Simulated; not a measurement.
`OC(F)(F)F` → `OF` + `F[C]F` at 298.15 K and 1 bar (difluorocarbene loss).

Calculated with an electronic-structure code (gas phase, PBE0-D4/def2-TZVP geometries, no zero-point term in ΔE). CCSD(T)/CBS adds triple-zeta CCSD(T) − MP2 to the extrapolated MP2 energy (def2 sets, frozen cores). This one scheme is used for every species. One conformer a species, not always the lowest.

```tsv
species	CCSD(T)/CBS energy (Eh)	H − E (kJ/mol)	S (J/(mol·K))
`OC(F)(F)F`	-413.21409	90.7	289.8
`OF`	-175.42775	47.4	226.1
`F[C]F`	-237.54028	28.9	240.6
```

H − E and S are ideal-gas, rigid-rotor, harmonic terms from PBE0-D4/def2-TZVP, for one conformer and one mirror image of each species. 1 Eh = 2625.50 kJ/mol, R = 8.31446 J/(mol·K).

Q: By hand: ΔE, ΔH, ΔS and ΔG.

A: ΔE = (-175.42775) + (-237.54028) − (-413.21409) = 0.24606 Eh = 646.0 kJ/mol. Δ(H − E) = 47.4 + 28.9 − 90.7 = -14.4, so ΔH = 631.6 kJ/mol. ΔS = 226.1 + 240.6 − 289.8 = 176.9 J/(mol·K). ΔG = 631.6 − 298.15 × (176.9)/1000 = 578.9 kJ/mol.

Q: By hand: the equilibrium constant, and the temperature at which ΔG would vanish if ΔH and ΔS stayed fixed.

A: log₁₀ K = −ΔG/(RT ln 10) = -101.4. ΔG = 0 at ΔH/ΔS = 3570 K, far beyond where these terms or the molecules hold.

The number of gas molecules changes by +1, which sets the sign of ΔS. A doubt of 5 kJ/mol in ΔE shifts log₁₀ K by 0.9 here. Other conformers and mirror images would add mixing entropy, several J/(mol·K) or more a flexible species. These are equilibria of isolated gas molecules and say nothing of rates. Largest T1 diagnostic: 0.017 (customary marks: 0.02 for closed shells, 0.045 for open ones).

Wall-clock times of runs on species here (3 to 6 atoms): PBE0-D4/def2-TZVP vibrational analysis (3 runs), 3.3 to 60 s each; PBE0-D4/def2-TZVP relaxation (3 runs), 2.3 to 16 s each. They ran on 2 threads of AMD EPYC 7R13 (where recorded). Some hosts were shared, and the program was a development build.
